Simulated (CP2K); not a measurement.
# BH2OF (SMILES OBF) at GFN2-xTB

What is the vertical electron affinity of BH2OF at GFN2-xTB? 

The calculation is run with CP2K 2026.2.

3 further runs of the same task are left out: 1 that didn't finish, 2 set aside as unsound or not needed.

## (1) The system as given

BH2OF has 5 atoms, charge 0, and is taken as a singlet. SMILES: `OBF`. The coordinates come from a PBE0-D4/def2-TZVP relaxation. This is one conformer, not always the lowest.

Bond lengths: O1–B2 1.344 Å, B2–F3 1.332 Å, O1–H4 0.963 Å, B2–H5 1.192 Å. Angles: O1–B2–F3 120.3°, O1–B2–H5 120.1°, F3–B2–H5 119.6°, B2–O1–H4 113.4°.

## (2) The energy at GFN2-xTB

mol.inp

```
&GLOBAL
    PROJECT mol
    RUN_TYPE ENERGY
    PRINT_LEVEL MEDIUM
&END GLOBAL
&FORCE_EVAL
    METHOD QUICKSTEP
    &DFT
        &QS
            METHOD XTB
            EPS_DEFAULT 1.0E-10
            &XTB
                GFN_TYPE TBLITE
                &TBLITE
                    METHOD GFN2
                &END TBLITE
                CHECK_ATOMIC_CHARGES F
            &END XTB
        &END QS
        &POISSON
            PERIODIC NONE
            POISSON_SOLVER ANALYTIC
        &END POISSON
        &SCF
            SCF_GUESS ATOMIC
            EPS_SCF 1.0E-07
            MAX_SCF 150
            ADDED_MOS 4
            &DIAGONALIZATION
                ALGORITHM STANDARD
            &END DIAGONALIZATION
            &MIXING
                METHOD DIRECT_P_MIXING
                ALPHA 0.4
            &END MIXING
            &SMEAR ON
                METHOD FERMI_DIRAC
                ELECTRONIC_TEMPERATURE [K] 300
            &END SMEAR
        &END SCF
        &PRINT
            &MOMENTS
                PERIODIC F
                REFERENCE COM
                MAX_MOMENT 1
            &END MOMENTS
            &MO ON
                ENERGIES T
                OCCUPATION_NUMBERS T
                NDIGITS 6
                &EACH
                    QS_SCF 0
                &END EACH
                ADD_LAST NUMERIC
            &END MO
            &HIRSHFELD OFF
            &END HIRSHFELD
        &END PRINT
    &END DFT
    &SUBSYS
        &CELL
            ABC 18.4 16.5 18.1
            PERIODIC NONE
        &END CELL
        &COORD
            O     -0.965400     0.157400     0.156900
            B      0.365000    -0.030200     0.201100
            F      1.039200    -0.323700    -0.909500
            H     -1.337200     0.057400    -0.725800
            H      0.948300     0.065400     1.236000
        &END COORD
        &TOPOLOGY
            &CENTER_COORDINATES
            &END CENTER_COORDINATES
        &END TOPOLOGY
    &END SUBSYS
&END FORCE_EVAL
```

Command:

```console
$ OMP_NUM_THREADS=1 cp2k.psmp -i mol.inp -o mol.out
```

What it wrote, shortened:

```text
CP2K| version string:                                       CP2K version 2026.2
[...]
 GLOBAL| Method name                                                        CP2K
[...]
 GLOBAL| Run type                                                         ENERGY
[...]
                             - Atoms:                                          5
[...]
                             - Spherical basis functions:                     14
[...]
 Number of electrons:                                                         18
[...]
  *** SCF run converged in    17 steps ***
[...]
  Fermi energy:                                                -0.24035752762913
[...]
 TB_DIPOLE| Moment [Debye]         -1.06140747       0.13721725      -0.10639855
 TB_DIPOLE| Derivative [a.u.]       0.00000000       0.00000000       0.00000000
[...]
 ENERGY| Total FORCE_EVAL ( QS ) energy [hartree]            -11.147257436398169
[...]
```

Run time: 0.42 s. Hardware: 1 thread of Arm Neoverse N1, shared host; peak memory 0.14 GiB.

## (3) The doublet anion, same level

run.inp

```
&GLOBAL
    PROJECT_NAME run
    RUN_TYPE ENERGY
    PRINT_LEVEL MEDIUM
&END GLOBAL

&FORCE_EVAL
    METHOD Quickstep
    &DFT
        CHARGE -1
        MULTIPLICITY 2
        LSD T
        &QS
            METHOD XTB
            EPS_DEFAULT 1.0E-10
            &XTB
                GFN_TYPE TBLITE
                &TBLITE
                    METHOD GFN2
                &END TBLITE
                CHECK_ATOMIC_CHARGES F
            &END XTB
        &END QS
        &POISSON
            PERIODIC NONE
            POISSON_SOLVER ANALYTIC
        &END POISSON
        &SCF
            SCF_GUESS ATOMIC
            EPS_SCF 1.0E-07
            MAX_SCF 150
            ADDED_MOS 8
            &DIAGONALIZATION
                ALGORITHM STANDARD
            &END DIAGONALIZATION
            &MIXING
                METHOD DIRECT_P_MIXING
                ALPHA 0.4
            &END MIXING
            &SMEAR ON
                METHOD FERMI_DIRAC
                ELECTRONIC_TEMPERATURE [K] 300
            &END SMEAR
        &END SCF
        &PRINT
            &MOMENTS
                PERIODIC F
                REFERENCE COM
                MAX_MOMENT 1
            &END MOMENTS
            &MO ON
                ENERGIES T
                OCCUPATION_NUMBERS T
                NDIGITS 6
                &EACH
                    QS_SCF 0
                &END EACH
                ADD_LAST NUMERIC
            &END MO
            &HIRSHFELD OFF
            &END HIRSHFELD
        &END PRINT
    &END DFT
    &SUBSYS
        &CELL
            ABC 18.4 16.5 18.1
            PERIODIC NONE
        &END CELL
        &COORD
            O     -0.965400     0.157400     0.156900
            B      0.365000    -0.030200     0.201100
            F      1.039200    -0.323700    -0.909500
            H     -1.337200     0.057400    -0.725800
            H      0.948300     0.065400     1.236000
        &END COORD
        &TOPOLOGY
            &CENTER_COORDINATES
            &END CENTER_COORDINATES
        &END TOPOLOGY
    &END SUBSYS
&END FORCE_EVAL
```

Command:

```console
$ OMP_NUM_THREADS=1 cp2k.psmp run.inp > run.out
```

What it wrote, shortened:

```text
CP2K| version string:                                       CP2K version 2026.2
[...]
 GLOBAL| Method name                                                        CP2K
[...]
 GLOBAL| Run type                                                         ENERGY
[...]
 *** WARNING in qs_environment.F:2191 :: More ADDED_MOs requested for beta ***
 *** spin than available.                                                  ***
[...]
                             - Atoms:                                          5
[...]
                             - Spherical basis functions:                     14
[...]
 Number of electrons:                                                         10
[...]
  *** SCF run converged in    14 steps ***
[...]
  Fermi energy:                                                 0.16966160349729
[...]
 TB_DIPOLE| Moment [Debye]         -1.17751246      -0.15348552      -1.86361003
 TB_DIPOLE| Derivative [a.u.]       0.00000000       0.00000000       0.00000000
[...]
 ENERGY| Total FORCE_EVAL ( QS ) energy [hartree]            -11.175991960946751
[...]
```

It took 0.45 s on 1 thread of Arm Neoverse N1, shared host; peak memory 0.14 GiB.

## (4) Summary of results

Level: GFN2-xTB.

| quantity | value |
| --- | --- |
| singlet BH2OF: total energy | -11.14726 Eh |
| singlet BH2OF: dipole moment (from atomic charges alone) | 1.08 D |
| singlet BH2OF: HOMO energy | -12.56 eV |
| singlet BH2OF: LUMO energy | -5.64 eV |
| singlet BH2OF: HOMO–LUMO gap | 6.91 eV |
| doublet anion: total energy | -11.17599 Eh |
| doublet anion: HOMO energy (highest over α and β) | 4.14 eV |
| doublet anion: LUMO energy (lowest over α and β) | 5.09 eV |
| vertical electron affinity (to the doublet anion) | 0.782 eV |

A minimal valence basis can't be trusted even for the sign of an electron affinity. No empirical shift is applied, and without it xTB methods put this difference several eV too high. The dipole (singlet BH2OF) comes from point charges on the atoms alone, without atomic dipoles, so it is partial. The HOMO (doublet anion) lies at positive energy, 4.14 eV: the electron is unbound at this level or held by a compact basis; values depend on the basis.
